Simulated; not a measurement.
**Nudged elastic band run: AlClH3**

Input file:

```yaml
crystal:
  periodic: [false, false, false]
  atoms:
    - { symbol: Al, position_ang: [-0.000803, 0.000314, -0.051449] }
    - { symbol: Cl, position_ang: [-0.005427, 0.003972, 2.050983] }
    - { symbol: H, position_ang: [1.42052, -0.001012, -0.772837] }
    - { symbol: H, position_ang: [-1.41911, -0.001013, -0.778774] }
    - { symbol: H, position_ang: [0.004819, -0.002259, 4.622077] }
magnetization:
  spin_polarized: true
  initial_magnetization: 1
basis:
  gaussian: { orbitals: def2-SVP }
hamiltonian:
  xc: lda
neb:
  order_check: false
  images: 6
  f_tol: 0.05
  max_iterations: 60
  climbing: false
  final_atoms:
    - { symbol: Al, position_ang: [0.00021877, -0.00020927, -0.14942296] }
    - { symbol: Cl, position_ang: [-0.00036198, 0.00034681, 2.93619993] }
    - { symbol: H, position_ang: [1.38843094, -0.00036073, -0.98964768] }
    - { symbol: H, position_ang: [-1.38767701, -0.00036075, -0.99017018] }
    - { symbol: H, position_ang: [-0.00061171, 0.00058593, 4.26304089] }
  initial_path:
    images:
      - { positions_ang: [[-0.000803, 0.000314, -0.051449], [-0.005427, 0.003972, 2.050983], [1.42052, -0.001012, -0.772837], [-1.41911, -0.001013, -0.778774], [0.004819, -0.002259, 4.622077]] }
      - { positions_ang: [[-0.00054271, 0.00019515, -0.03674928], [-0.00392119, 0.00287954, 2.17355928], [1.40071178, -0.00077443, -0.77484237], [-1.39959535, -0.00077526, -0.77916547], [0.00334647, -0.001523, 4.48719785]] }
      - { positions_ang: [[-0.00028242, 7.63e-05, -0.02204957], [-0.00241537, 0.00178709, 2.29613556], [1.38090357, -0.00053686, -0.77684774], [-1.38008071, -0.00053753, -0.77955695], [0.00187393, -0.000787, 4.35231869]] }
      - { positions_ang: [[-2.213e-05, -4.255e-05, -0.00734985], [-0.00090956, 0.00069463, 2.41871184], [1.36109535, -0.00029929, -0.77885312], [-1.36056606, -0.00029979, -0.77994842], [0.0004014, -5.1e-05, 4.21743954]] }
      - { positions_ang: [[0.00012384, -0.0001173, -0.02134613], [-0.00018598, 0.00017675, 2.54517141], [1.3565112, -0.00020626, -0.80982607], [-1.35607564, -0.00020661, -0.81014788], [-0.00037442, 0.00035542, 4.16614867]] }
      - { positions_ang: [[0.00015548, -0.00014795, -0.06403841], [-0.00024465, 0.00023344, 2.67551425], [1.36715111, -0.00025775, -0.86976661], [-1.36660943, -0.00025799, -0.87015531], [-0.00045352, 0.00043226, 4.19844608]] }
      - { positions_ang: [[0.00018713, -0.00017861, -0.10673068], [-0.00030332, 0.00029012, 2.80585709], [1.37779103, -0.00030924, -0.92970714], [-1.37714322, -0.00030937, -0.93016275], [-0.00053262, 0.00050909, 4.23074348]] }
      - { positions_ang: [[0.00021877, -0.00020927, -0.14942296], [-0.00036198, 0.00034681, 2.93619993], [1.38843094, -0.00036073, -0.98964768], [-1.38767701, -0.00036075, -0.99017018], [-0.00061171, 0.00058593, 4.26304089]] }
```

Run as:

```bash
$ dft run input.yaml --threads 1 --pin off --max-ram 2048MiB --backend cpu --events-out ev --progress --plain --runs-dir out
```

Output, in part (warnings, iteration lines, the closing report on the highest movable image, with atoms numbered from 0):

```
NEB end point (image 0): max|allowed force component| = 2.247e-2 eV/Å (the criterion of neb.relax_end_points is 1.000e-2)
NEB end point (image 7): max|allowed force component| = 5.537e-3 eV/Å (the criterion of neb.relax_end_points is 1.000e-2)
NEB iter   1: max|band force component| = 2.007e0 eV/Å  barrier→ = 0.7408 eV  barrier← = 0.1383 eV  Δτ_max = 0.1259 Å  (227 SCF iters)
NEB iter   2: max|band force component| = 8.489e-1 eV/Å  barrier→ = 0.6356 eV  barrier← = 0.0332 eV  Δτ_max = 0.0707 Å  (161 SCF iters)
NEB iter   3: max|band force component| = 3.706e-1 eV/Å  barrier→ = 0.6215 eV  barrier← = 0.0190 eV  Δτ_max = 0.0336 Å  (160 SCF iters)
NEB iter   4: max|band force component| = 2.568e-1 eV/Å  barrier→ = 0.6162 eV  barrier← = 0.0137 eV  Δτ_max = 0.0159 Å  (157 SCF iters)
NEB iter   5: max|band force component| = 3.834e-2 eV/Å  barrier→ = 0.6139 eV  barrier← = 0.0114 eV  Δτ_max = 0.0000 Å  (305 SCF iters)
Total energy: -19089.78929653 eV, -701.5368171236 hartree
Atom 0 at     0.000146    -0.000133    -0.008210 Å, force     0.000005     0.000010    -0.040919 eV/Å
Atom 1 at    -0.000239     0.000235     2.681856 Å, force    -0.000005     0.000008     0.035867 eV/Å
Atom 2 at     1.394932    -0.000256    -0.837721 Å, force    -0.020905    -0.000004     0.019274 eV/Å
Atom 3 at    -1.394402    -0.000257    -0.838122 Å, force     0.020900    -0.000004     0.019280 eV/Å
Atom 4 at    -0.000438     0.000413     4.072197 Å, force     0.000005    -0.000009    -0.033502 eV/Å
Dipole moment:    -0.000030     0.000027     0.212176 e Å
```

The forces met the threshold. No image climbed, so the highest image needn't sit at the top of the path.

Final band (atoms are numbered from 1 in the order of the input):

| image | path coordinate (Å) | energy (kcal/mol) | Al1–Cl2 (Å) | Cl2–H5 (Å) |
| --- | --- | --- | --- | --- |
| 0 | 0.00 | 0.0 | 2.10 | 2.57 |
| 1 | 0.20 | 0.3 | 2.10 | 2.34 |
| 2 | 0.41 | 1.7 | 2.12 | 2.09 |
| 3 | 0.61 | 6.8 | 2.23 | 1.82 |
| 4 | 0.82 | 13.2 | 2.44 | 1.56 |
| 5 | 1.02 | 14.2 | 2.69 | 1.39 |
| 6 | 1.23 | 14.0 | 2.90 | 1.35 |
| 7 | 1.43 | 13.9 | 3.09 | 1.33 |

Run time: 30 s on 1 thread of Arm Neoverse V1, with other jobs on the host, peak memory 0.1 GiB.
